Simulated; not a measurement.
# C2H4FO radical: geometry and frequencies at several levels

The task, for C2H4FO radical: geometry and frequencies at several levels. Spin multiplicity 2.

Program: an electronic-structure code. Level of theory: the levels named in each step. These are calculated values, not measurements.

## (1) The structure to begin with

Bond lengths: O1–C2 1.304 Å, C2–C3 1.544 Å, C3–F4 1.368 Å, C2–H5 1.118 Å, C2–H6 1.122 Å, C3–H7 1.093 Å, C3–H8 1.095 Å. Angles: O1–C2–C3 115.7°, O1–C2–H5 111.2°, O1–C2–H6 111.1°, C3–C2–H5 108.1°, C3–C2–H6 108.0°, H5–C2–H6 101.8°, C2–C3–F4 109.6°, C2–C3–H7 110.7°, C2–C3–H8 110.7°, F4–C3–H7 108.1°, F4–C3–H8 107.6°, H7–C3–H8 110.1°.

Coordinates:

```xyz
8

O    -1.5788    0.9193   -0.3890
C    -0.8016   -0.0813   -0.0795
C     0.7020    0.2484    0.0354
F     1.3964   -0.8861    0.3566
H    -1.1249   -0.5633    0.8764
H    -0.9162   -0.9233   -0.8118
H     0.8768    0.9869    0.8219
H     1.0922    0.6154   -0.9201
```

## (2) A rough first relaxation, PBE-D4/def2-SVP

input.yaml reads:

```yaml
crystal:
  periodic: [false, false, false]
  atoms:
    - { symbol: O, position_ang: [-1.57875, 0.91933, -0.38899] }
    - { symbol: C, position_ang: [-0.80162, -0.08127, -0.07945] }
    - { symbol: C, position_ang: [0.70205, 0.24837, 0.03543] }
    - { symbol: F, position_ang: [1.39639, -0.88612, 0.35657] }
    - { symbol: H, position_ang: [-1.12494, -0.5633, 0.87637] }
    - { symbol: H, position_ang: [-0.91615, -0.9233, -0.8118] }
    - { symbol: H, position_ang: [0.87678, 0.98688, 0.82189] }
    - { symbol: H, position_ang: [1.09222, 0.61542, -0.92005] }
magnetization:
  spin_polarized: true
  initial_magnetization: 1
basis:
  gaussian: { orbitals: def2-SVP }
hamiltonian:
  xc: pbe
  dispersion: d4
relax:
  f_tol: 0.03
  max_steps: 200
```

Launch:

```bash
$ dft run input.yaml --threads 2 --pin off --max-ram 5120MiB --backend cpu --events-out ev --progress --plain --runs-dir out
```

Standard output, cut to the lines that bear on the results:

```text
Warning: RAYON_NUM_THREADS=2 ignored (pool sized by the plan → 2); use --threads N
[...]
Functional definition: PBE
[...]
839 factors; their error is unknown
[...]
mean field -6887.77316609 eV, -253.1209951533 hartree, gradient 6.3e-6 eV, S^2 0.752333; 3 other end points of the search recorded, 0 dependent functions left out
[...]
reference -6887.77318766 eV, -253.1209959461 hartree; 17, 16 occupied and 59, 60 virtual orbitals, 839 factors
relax step   1: F+E_penalty+E_count = -6887.86740280 eV  Δ(F+E_penalty+E_count) = +0.000e0 eV  max|allowed force component| = 1.595e0 eV/Å  Δτ_max = 0.0000 Å  (88 SCF iters, accepted)
[...]
relax step   5: F+E_penalty+E_count = -6887.93802692 eV  Δ(F+E_penalty+E_count) = +1.942e-3 eV  max|allowed force component| = 1.948e-1 eV/Å  Δτ_max = 0.0143 Å  (40 SCF iters, rejected (line search))
[...]
relax step   6: F+E_penalty+E_count = -6887.94038237 eV  Δ(F+E_penalty+E_count) = -4.133e-4 eV  max|allowed force component| = 1.951e-2 eV/Å  Δτ_max = 0.0050 Å  (38 SCF iters, accepted)
839 factors; their error is unknown
[...]
mean field -6887.84645215 eV, -253.1236883667 hartree, gradient 1.7e-5 eV, S^2 0.752344; 4 other end points of the search recorded, 0 dependent functions left out
[...]
reference -6887.84647386 eV, -253.1236891644 hartree; 17, 16 occupied and 59, 60 virtual orbitals, 839 factors
Total energy: -6887.94040407 eV, -253.1271410360 hartree
Atom 0 at    -1.586366     0.939490    -0.395019 Å, force    -0.001753     0.004210    -0.000647 eV/Å
Atom 1 at    -0.779977    -0.083327    -0.077549 Å, force     0.005841     0.002754     0.000651 eV/Å
Atom 2 at     0.714532     0.238823     0.037181 Å, force    -0.007649     0.019515    -0.005558 eV/Å
Atom 3 at     1.412490    -0.911831     0.366125 Å, force     0.001767    -0.010244     0.003148 eV/Å
Atom 4 at    -1.144105    -0.581606     0.872671 Å, force     0.002126    -0.000806     0.008757 eV/Å
Atom 5 at    -0.937533    -0.937693    -0.804887 Å, force     0.003252    -0.005580    -0.007971 eV/Å
Atom 6 at     0.876359     1.011619     0.822031 Å, force    -0.001553    -0.005653    -0.001114 eV/Å
Atom 7 at     1.090581     0.640535    -0.930582 Å, force    -0.002032    -0.004197     0.002733 eV/Å
Dipole moment:     0.041133    -0.082613     0.022837 e Å
```

Run time: 18 s. Hardware: 2 threads of AMD EPYC (Zen 3), shared host; peak memory 0.17 GiB.

The steps of the relaxation:

```
step  energy from step 1 (eV)  largest force component (eV/Å)
   1                   0.0000                          1.5947
   2                  -0.0647                          0.6372
   3                  -0.0721                          0.1583
   4                  -0.0726                          0.1206
   5                  -0.0706                          0.1948
   6                  -0.0730                          0.0195
```

Step 1 is the start. Step 5 was tried and not accepted.

Before: Bond lengths: O1–C2 1.304 Å, C2–C3 1.544 Å, C3–F4 1.368 Å, C2–H5 1.118 Å, C2–H6 1.122 Å, C3–H7 1.093 Å, C3–H8 1.095 Å. Angles: O1–C2–C3 115.7°, O1–C2–H5 111.2°, O1–C2–H6 111.1°, C3–C2–H5 108.1°, C3–C2–H6 108.0°, H5–C2–H6 101.8°, C2–C3–F4 109.6°, C2–C3–H7 110.7°, C2–C3–H8 110.7°, F4–C3–H7 108.1°, F4–C3–H8 107.6°, H7–C3–H8 110.1°.

After: Bond lengths: O1–C2 1.341 Å, C2–C3 1.533 Å, C3–F4 1.385 Å, C2–H5 1.133 Å, C2–H6 1.133 Å, C3–H7 1.113 Å, C3–H8 1.113 Å. Angles: O1–C2–C3 116.3°, O1–C2–H5 109.9°, O1–C2–H6 109.9°, C3–C2–H5 110.1°, C3–C2–H6 110.0°, H5–C2–H6 99.3°, C2–C3–F4 109.5°, C2–C3–H7 109.9°, C2–C3–H8 109.9°, F4–C3–H7 109.6°, F4–C3–H8 109.6°, H7–C3–H8 108.3°.

## (3) Relaxation, HF/STO-3G

input.yaml reads:

```yaml
crystal:
  periodic: [false, false, false]
  atoms:
    - { symbol: O, position_ang: [-1.58636613, 0.93949011, -0.39501946] }
    - { symbol: C, position_ang: [-0.77997746, -0.08332749, -0.07754937] }
    - { symbol: C, position_ang: [0.71453198, 0.23882281, 0.03718144] }
    - { symbol: F, position_ang: [1.41248973, -0.91183116, 0.36612506] }
    - { symbol: H, position_ang: [-1.14410498, -0.58160554, 0.8726706] }
    - { symbol: H, position_ang: [-0.93753282, -0.93769289, -0.80488661] }
    - { symbol: H, position_ang: [0.87635901, 1.01161917, 0.82203078] }
    - { symbol: H, position_ang: [1.09058067, 0.64053499, -0.93058243] }
magnetization:
  spin_polarized: true
  initial_magnetization: 1
basis:
  gaussian: { orbitals: STO-3G }
hamiltonian:
  xc: hf
relax:
  f_tol: 0.002
  max_steps: 150
```

Launch:

```bash
$ dft run input.yaml --threads 2 --pin off --max-ram 5120MiB --backend cpu --events-out ev --progress --plain --runs-dir out
```

Standard output, cut to the lines that bear on the results:

```text
Warning: RAYON_NUM_THREADS=2 ignored (pool sized by the plan → 2); use --threads N
[...]
Functional definition: HF
[...]
370 factors; integrals over basis functions are off by at most 1.1e-5 eV
[...]
mean field -6774.98151776 eV, -248.9759785304 hartree, gradient 8.8e-6 eV, S^2 0.755789; 3 other end points of the search recorded, 0 dependent functions left out
[...]
reference -6774.98151776 eV, -248.9759785304 hartree; 17, 16 occupied and 7, 8 virtual orbitals, 370 factors
relax step   1: F+E_penalty+E_count = -6774.98151776 eV  Δ(F+E_penalty+E_count) = +0.000e0 eV  max|allowed force component| = 6.599e0 eV/Å  Δτ_max = 0.0000 Å  (193 SCF iters, accepted)
[...]
relax step   5: F+E_penalty+E_count = -6775.36014208 eV  Δ(F+E_penalty+E_count) = -8.757e-5 eV  max|allowed force component| = 5.260e-3 eV/Å  Δτ_max = 0.0032 Å  (42 SCF iters, accepted)
[...]
reference -6775.36014635 eV, -248.9898928744 hartree; 17, 16 occupied and 7, 8 virtual orbitals, 370 factors
Total energy: -6775.36014635 eV, -248.9898928744 hartree
Atom 0 at    -1.606150     0.991929    -0.407964 Å, force     0.000918    -0.000599     0.000550 eV/Å
Atom 1 at    -0.790497    -0.146310    -0.065834 Å, force    -0.001011     0.001083    -0.000654 eV/Å
Atom 2 at     0.723071     0.217699     0.042630 Å, force     0.001969    -0.000777     0.000334 eV/Å
Atom 3 at     1.470404    -0.900918     0.371281 Å, force    -0.000451     0.000869    -0.000188 eV/Å
Atom 4 at    -1.142831    -0.553181     0.887625 Å, force    -0.000331    -0.000400    -0.000700 eV/Å
Atom 5 at    -0.931992    -0.917954    -0.829585 Å, force    -0.000262    -0.000270     0.000824 eV/Å
Atom 6 at     0.856387     0.994909     0.807362 Å, force    -0.000527     0.000159     0.000309 eV/Å
Atom 7 at     1.067587     0.629835    -0.915544 Å, force    -0.000305    -0.000065    -0.000476 eV/Å
Dipole moment:    -0.002314    -0.022802     0.004684 e Å
```

Wall time 4.7 s (2 threads of AMD EPYC (Zen 3), shared host); peak memory 0.12 GiB.

Relaxation path:

```
step  E - E(step 1) (eV)  largest force component (eV/Å)
   1              0.0000                          6.5992
   2             -0.3469                          1.6093
   3             -0.3771                          0.1791
   4             -0.3785                          0.0418
   5             -0.3786                          0.0053
   6             -0.3786                          0.0020
```

Step 1 is the start.

Before: Bond lengths: O1–C2 1.341 Å, C2–C3 1.533 Å, C3–F4 1.385 Å, C2–H5 1.133 Å, C2–H6 1.133 Å, C3–H7 1.113 Å, C3–H8 1.113 Å. Angles: O1–C2–C3 116.3°, O1–C2–H5 109.9°, O1–C2–H6 109.9°, C3–C2–H5 110.1°, C3–C2–H6 110.0°, H5–C2–H6 99.3°, C2–C3–F4 109.5°, C2–C3–H7 109.9°, C2–C3–H8 109.9°, F4–C3–H7 109.6°, F4–C3–H8 109.6°, H7–C3–H8 108.3°.

After: Bond lengths: O1–C2 1.442 Å, C2–C3 1.560 Å, C3–F4 1.385 Å, C2–H5 1.095 Å, C2–H6 1.095 Å, C3–H7 1.098 Å, C3–H8 1.098 Å. Angles: O1–C2–C3 112.4°, O1–C2–H5 108.5°, O1–C2–H6 108.5°, C3–C2–H5 109.8°, C3–C2–H6 109.8°, H5–C2–H6 107.7°, C2–C3–F4 110.6°, C2–C3–H7 109.3°, C2–C3–H8 109.3°, F4–C3–H7 109.9°, F4–C3–H8 109.9°, H7–C3–H8 107.7°.

## (4) Frequencies, HF/STO-3G

input.yaml reads:

```yaml
crystal:
  periodic: [false, false, false]
  atoms:
    - { symbol: O, position_ang: [-1.6061499, 0.99192943, -0.40796434] }
    - { symbol: C, position_ang: [-0.79049661, -0.14631019, -0.06583429] }
    - { symbol: C, position_ang: [0.72307112, 0.21769937, 0.04262984] }
    - { symbol: F, position_ang: [1.47040431, -0.90091811, 0.37128122] }
    - { symbol: H, position_ang: [-1.14283129, -0.55318066, 0.88762461] }
    - { symbol: H, position_ang: [-0.93199163, -0.91795426, -0.82958485] }
    - { symbol: H, position_ang: [0.85638692, 0.99490933, 0.80736175] }
    - { symbol: H, position_ang: [1.06758709, 0.6298351, -0.91554393] }
magnetization:
  spin_polarized: true
  initial_magnetization: 1
basis:
  gaussian: { orbitals: STO-3G }
hamiltonian:
  xc: hf
phonons: {}
```

Launch:

```bash
$ dft run input.yaml --threads 2 --pin off --max-ram 5120MiB --backend cpu --events-out ev --progress --plain --runs-dir out
```

Standard output, cut to the lines that bear on the results:

```text
Warning: RAYON_NUM_THREADS=2 ignored (pool sized by the plan → 2); use --threads N
[...]
[... 1 set-up line as earlier in the session ...]
[...]
369 factors; integrals over basis functions are off by at most 1.3e-5 eV
[...]
mean field -6775.36013470 eV, -248.9898924461 hartree, gradient 9.4e-6 eV, S^2 0.755679; 2 other end points of the search recorded, 0 dependent functions left out
[...]
reference -6775.36013470 eV, -248.9898924461 hartree; 17, 16 occupied and 7, 8 virtual orbitals, 369 factors
[...]
369 factors; integrals over basis functions are off by at most 1.3e-5 eV
[...]
mean field -6775.36007929 eV, -248.9898904099 hartree, gradient 1.9e-6 eV, S^2 0.755637; 0 other end points of the search recorded, 0 dependent functions left out
[...]
reference -6775.36007929 eV, -248.9898904099 hartree; 17, 16 occupied and 7, 8 virtual orbitals, 369 factors
[...]
369 factors; integrals over basis functions are off by at most 1.3e-5 eV
[...]
Total energy: -6775.36013470 eV, -248.9898924461 hartree
Atom 0 at    -1.606150     0.991929    -0.407964 Å, force     0.000902    -0.000597     0.000548 eV/Å
Atom 1 at    -0.790497    -0.146310    -0.065834 Å, force    -0.001049     0.001095    -0.000662 eV/Å
Atom 2 at     0.723071     0.217699     0.042630 Å, force     0.001948    -0.000792     0.000344 eV/Å
Atom 3 at     1.470404    -0.900918     0.371281 Å, force    -0.000412     0.000868    -0.000181 eV/Å
Atom 4 at    -1.142831    -0.553181     0.887625 Å, force    -0.000327    -0.000396    -0.000704 eV/Å
Atom 5 at    -0.931992    -0.917954    -0.829585 Å, force    -0.000252    -0.000267     0.000825 eV/Å
Atom 6 at     0.856387     0.994909     0.807362 Å, force    -0.000509     0.000157     0.000307 eV/Å
Atom 7 at     1.067587     0.629835    -0.915544 Å, force    -0.000301    -0.000069    -0.000476 eV/Å
Dipole moment:    -0.002313    -0.022801     0.004684 e Å
Vibrations: 92.88 312.33 503.61 650.18 996.62 1184.44 1264.85 1360.63 1373.07 1505.73 1565.37 1717.17 1765.10 1817.63 3549.87 3566.28 3660.69 3682.25 cm⁻¹, zero-point energy 1.895017 eV
```

It took 15 s on 2 threads of AMD EPYC (Zen 3), shared host; peak memory 0.09 GiB.

Harmonic frequencies (cm⁻¹; negative: imaginary): 93, 312, 504, 650, 997, 1184, 1265, 1361, 1373, 1506, 1565, 1717, 1765, 1818, 3550, 3566, 3661, 3682.

## (5) Relaxation, HF/6-31G*

input.yaml reads:

```yaml
crystal:
  periodic: [false, false, false]
  atoms:
    - { symbol: O, position_ang: [-1.58636613, 0.93949011, -0.39501946] }
    - { symbol: C, position_ang: [-0.77997746, -0.08332749, -0.07754937] }
    - { symbol: C, position_ang: [0.71453198, 0.23882281, 0.03718144] }
    - { symbol: F, position_ang: [1.41248973, -0.91183116, 0.36612506] }
    - { symbol: H, position_ang: [-1.14410498, -0.58160554, 0.8726706] }
    - { symbol: H, position_ang: [-0.93753282, -0.93769289, -0.80488661] }
    - { symbol: H, position_ang: [0.87635901, 1.01161917, 0.82203078] }
    - { symbol: H, position_ang: [1.09058067, 0.64053499, -0.93058243] }
magnetization:
  spin_polarized: true
  initial_magnetization: 1
basis:
  gaussian: { orbitals: "6-31G*" }
hamiltonian:
  xc: hf
relax:
  f_tol: 0.002
  max_steps: 150
```

Launch:

```bash
$ dft run input.yaml --threads 2 --pin off --max-ram 5120MiB --backend cpu --events-out ev --progress --plain --runs-dir out
```

Standard output, cut to the lines that bear on the results:

```text
Warning: RAYON_NUM_THREADS=2 ignored (pool sized by the plan → 2); use --threads N
[...]
[... 1 set-up line as earlier in the session ...]
[...]
738 factors; integrals over basis functions are off by at most 3.2e-4 eV
[...]
mean field -6865.43711037 eV, -252.3001602457 hartree, gradient 8.3e-6 eV, S^2 0.759740; 2 other end points of the search recorded, 0 dependent functions left out
[...]
reference -6865.43711037 eV, -252.3001602457 hartree; 17, 16 occupied and 51, 52 virtual orbitals, 738 factors
relax step   1: F+E_penalty+E_count = -6865.43711037 eV  Δ(F+E_penalty+E_count) = +0.000e0 eV  max|allowed force component| = 3.542e0 eV/Å  Δτ_max = 0.0000 Å  (159 SCF iters, accepted)
[...]
relax step   6: F+E_penalty+E_count = -6865.62840626 eV  Δ(F+E_penalty+E_count) = -1.638e-5 eV  max|allowed force component| = 1.401e-2 eV/Å  Δτ_max = 0.0028 Å  (51 SCF iters, accepted)
[...]
reference -6865.62841250 eV, -252.3071904691 hartree; 17, 16 occupied and 51, 52 virtual orbitals, 738 factors
Total energy: -6865.62841250 eV, -252.3071904691 hartree
Atom 0 at    -1.561557     0.946485    -0.392478 Å, force    -0.000775     0.000390    -0.000134 eV/Å
Atom 1 at    -0.769455    -0.138524    -0.064966 Å, force     0.001089    -0.000032     0.000283 eV/Å
Atom 2 at     0.696327     0.239516     0.034695 Å, force     0.001137    -0.000465     0.000331 eV/Å
Atom 3 at     1.408468    -0.884430     0.360471 Å, force    -0.000681     0.000663    -0.000202 eV/Å
Atom 4 at    -1.127043    -0.545483     0.877222 Å, force    -0.000247    -0.000080     0.000122 eV/Å
Atom 5 at    -0.918693    -0.905736    -0.820153 Å, force    -0.000260    -0.000251    -0.000288 eV/Å
Atom 6 at     0.853935     0.983687     0.803724 Å, force    -0.000170    -0.000140    -0.000120 eV/Å
Atom 7 at     1.063998     0.620494    -0.908545 Å, force    -0.000094    -0.000085     0.000009 eV/Å
Dipole moment:    -0.002626    -0.004694     0.000725 e Å
```

Run time: 14 s. Hardware: 2 threads of AMD EPYC (Zen 3), shared host; peak memory 0.15 GiB.

The steps of the relaxation:

| step | E - E(step 1) (eV) | largest force component (eV/Å) |
| --- | --- | --- |
| 1 | 0.0000 | 3.5423 |
| 2 | -0.1641 | 1.2260 |
| 3 | -0.1892 | 0.1134 |
| 4 | -0.1911 | 0.0468 |
| 5 | -0.1913 | 0.0082 |
| 6 | -0.1913 | 0.0140 |
| 7 | -0.1913 | 0.0011 |

Step 1 is the start.

Before: Bond lengths: O1–C2 1.341 Å, C2–C3 1.533 Å, C3–F4 1.385 Å, C2–H5 1.133 Å, C2–H6 1.133 Å, C3–H7 1.113 Å, C3–H8 1.113 Å. Angles: O1–C2–C3 116.3°, O1–C2–H5 109.9°, O1–C2–H6 109.9°, C3–C2–H5 110.1°, C3–C2–H6 110.0°, H5–C2–H6 99.3°, C2–C3–F4 109.5°, C2–C3–H7 109.9°, C2–C3–H8 109.9°, F4–C3–H7 109.6°, F4–C3–H8 109.6°, H7–C3–H8 108.3°.

After: Bond lengths: O1–C2 1.383 Å, C2–C3 1.517 Å, C3–F4 1.370 Å, C2–H5 1.087 Å, C2–H6 1.087 Å, C3–H7 1.082 Å, C3–H8 1.082 Å. Angles: O1–C2–C3 111.9°, O1–C2–H5 108.1°, O1–C2–H6 108.1°, C3–C2–H5 110.7°, C3–C2–H6 110.7°, H5–C2–H6 107.0°, C2–C3–F4 108.3°, C2–C3–H7 111.0°, C2–C3–H8 111.0°, F4–C3–H7 108.6°, F4–C3–H8 108.6°, H7–C3–H8 109.2°.

## (6) Frequencies, HF/6-31G*

input.yaml reads:

```yaml
crystal:
  periodic: [false, false, false]
  atoms:
    - { symbol: O, position_ang: [-1.5615572, 0.94648504, -0.39247779] }
    - { symbol: C, position_ang: [-0.7694555, -0.13852421, -0.06496645] }
    - { symbol: C, position_ang: [0.69632732, 0.23951649, 0.03469519] }
    - { symbol: F, position_ang: [1.40846806, -0.88442963, 0.36047088] }
    - { symbol: H, position_ang: [-1.12704283, -0.54548315, 0.87722215] }
    - { symbol: H, position_ang: [-0.91869326, -0.90573564, -0.82015298] }
    - { symbol: H, position_ang: [0.8539351, 0.98368733, 0.80372417] }
    - { symbol: H, position_ang: [1.0639983, 0.62049376, -0.90854515] }
magnetization:
  spin_polarized: true
  initial_magnetization: 1
basis:
  gaussian: { orbitals: "6-31G*" }
hamiltonian:
  xc: hf
phonons: {}
```

Launch:

```bash
$ dft run input.yaml --threads 2 --pin off --max-ram 5120MiB --backend cpu --events-out ev --progress --plain --runs-dir out
```

Standard output, cut to the lines that bear on the results:

```text
Warning: RAYON_NUM_THREADS=2 ignored (pool sized by the plan → 2); use --threads N
[...]
[... 1 set-up line as earlier in the session ...]
[...]
740 factors; integrals over basis functions are off by at most 2.8e-4 eV
[...]
mean field -6865.62842440 eV, -252.3071909067 hartree, gradient 4.9e-6 eV, S^2 0.757585; 2 other end points of the search recorded, 0 dependent functions left out
[...]
reference -6865.62842440 eV, -252.3071909067 hartree; 17, 16 occupied and 51, 52 virtual orbitals, 740 factors
[...]
740 factors; integrals over basis functions are off by at most 2.8e-4 eV
mean field -6865.62836850 eV, -252.3071888523 hartree, gradient 2.2e-6 eV, S^2 0.757586; 0 other end points of the search recorded, 0 dependent functions left out
[...]
reference -6865.62836850 eV, -252.3071888523 hartree; 17, 16 occupied and 51, 52 virtual orbitals, 740 factors
[...]
740 factors; integrals over basis functions are off by at most 2.8e-4 eV
[...]
Total energy: -6865.62842440 eV, -252.3071909067 hartree
Atom 0 at    -1.561557     0.946485    -0.392478 Å, force    -0.000763     0.000405    -0.000137 eV/Å
Atom 1 at    -0.769455    -0.138524    -0.064966 Å, force     0.001082    -0.000050     0.000288 eV/Å
Atom 2 at     0.696327     0.239516     0.034695 Å, force     0.001146    -0.000491     0.000338 eV/Å
Atom 3 at     1.408468    -0.884430     0.360471 Å, force    -0.000684     0.000665    -0.000202 eV/Å
Atom 4 at    -1.127043    -0.545483     0.877222 Å, force    -0.000246    -0.000082     0.000125 eV/Å
Atom 5 at    -0.918693    -0.905736    -0.820153 Å, force    -0.000260    -0.000253    -0.000291 eV/Å
Atom 6 at     0.853935     0.983687     0.803724 Å, force    -0.000176    -0.000123    -0.000121 eV/Å
Atom 7 at     1.063998     0.620494    -0.908545 Å, force    -0.000099    -0.000070     0.000001 eV/Å
Dipole moment:    -0.002627    -0.004695     0.000725 e Å
Vibrations: 144.96 309.08 512.95 642.51 996.19 1147.94 1175.62 1187.50 1334.92 1413.62 1479.67 1585.53 1611.18 1678.60 3204.80 3243.27 3259.02 3314.13 cm⁻¹, zero-point energy 1.750749 eV
```

Wall time 38 s (2 threads of AMD EPYC (Zen 3), shared host); peak memory 0.15 GiB.

Harmonic frequencies (cm⁻¹; negative: imaginary): 145, 309, 513, 643, 996, 1148, 1176, 1187, 1335, 1414, 1480, 1586, 1611, 1679, 3205, 3243, 3259, 3314.

(Part 1 of 2 ends here.)
